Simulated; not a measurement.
Job for the program: R-wB97M-V/def2-TZVPPD on H2O (SMILES O) with ghost functions, monomers drawn apart or pushed together. Files ending in .json are basis or fitting sets from the Basis Set Exchange.

Input:
```yaml
crystal:
  periodic: [false, false, false]
  atoms:
    - {symbol: O, position_ang: [0.08451706, -0.31129143, -0.10994372]}
    - {symbol: H, position_ang: [0.94369633, -0.13828417, -0.50903880]}
    - {symbol: H, position_ang: [-0.54012803, 0.24480787, -0.58740955]}
basis:
  gaussian:
    orbitals: def2-TZVPPD.json
    ghost_atoms:
      - {symbol: C, position_ang: [-0.12338888, -0.02432942, 4.82029851]}
      - {symbol: C, position_ang: [-0.15664960, 0.12121845, 6.00932800]}
      - {symbol: H, position_ang: [-0.09209825, -0.14758920, 3.75827328]}
      - {symbol: H, position_ang: [-0.18724304, 0.24607947, 7.06392019]}
hamiltonian:
  xc: {name: wB97M-V}
scf: {lower_state_search: off}
```

The head of its log:

```
WARN dft: RAYON_NUM_THREADS=1 ignored (pool sized by the plan → 1); use --threads N
Functional definition: wB97M-V
these checks for a lower state are left out or cut short: stability, starts, cluster_reference, orbital_swaps, neighbouring_geometries, increment
integrals: 0.07 GiB planned
718 factors; their error is unknown
integrals: 0.10 GiB planned
245 factors; integrals over basis functions are off by at most 7.5e-5 eV
mean field: 0.65 GiB planned
mean field evaluation 1: about -2076.7705 eV, gradient 4.4e1 eV
mean field evaluation 2: about -2076.0178 eV, gradient 5.1e1 eV
```

Give the final energy of this run.

-76.4364 hartree.
